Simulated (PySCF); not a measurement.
Gas-phase reaction: 4 (CH3)3SiF = 4 SiH2 + C4H8 (1-butene) + 2 C4H10 (n-butane) + 2 F2

Computed with PySCF and rigid-rotor harmonic-oscillator thermochemistry at 1 bar. † marks an energy on the PBE0/def2-TZVP geometry and frequencies; other levels use their own. MP2 freezes the core. 6-31G* has spherical d functions here. All species are closed-shell singlets. B3LYP is the form with VWN-RPA correlation. MP2 isn't extrapolated to the basis-set limit.

M06-2X/def2-TZVP† gives ΔH°(298 K) = 3129 kJ.

What do B3LYP/6-31G*, ωB97M-V/def2-TZVP†, MP2/def2-SVP† give?

B3LYP/6-31G*: 2881 kJ; ωB97M-V/def2-TZVP†: 3081 kJ; MP2/def2-SVP†: 2995 kJ. For scale, ΔH°(298 K) is 3129 kJ at this level, 3081 kJ at ωB97M-V/def2-TZVP†, and runs from 2082 to 3213 kJ over the 18 levels computed.
